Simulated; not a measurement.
Results of PBE-D3(BJ) (plane waves, PAW) for chalcopyrite CdSnP2.

Settings: plane-wave cutoff 520 eV, 8×8×8 k mesh, Fermi–Dirac smearing 0.01 eV, scalar-relativistic PAW data made under PBE.

Computed points:

```
V (Å³/atom)  E − E_lowest (meV/atom)  P (GPa)
-----------  -----------------------  -------
24.214                          8.50    2.826
24.719                          2.01    1.323
25.223                          0.00   -0.018
25.728                          1.98   -1.214
26.232                          7.51   -2.282
```

Question: Estimate the bulk modulus from the pressures at 24.719 and 25.728 Å³/atom, and compare it with a fit to all energies.

Answer: B = −V dP/dV. Between V = 24.719 and 25.728 Å³/atom, dP/dV = (-1.214 − (1.323))/(25.728 − 24.719) = -2.51 GPa per Å³/atom; at the midpoint 25.224 Å³/atom this gives B ≈ 63.4 GPa. The third-order Birch–Murnaghan fit gives V0 = 25.216 Å³/atom, B0 = 63.4 GPa, B′ = 4.7, which lies within 1 % of that estimate.

Shape and atoms are relaxed at each volume.

Note: the relaxation could not lower the start's symmetry, so the cell can be a saddle point above a distorted one; the bulk modulus comes from volumes at which shape and atoms were relaxed.

Spin–orbit coupling is not included.

Static lattice: no zero-point or thermal effects.

The program is a first-principles code.
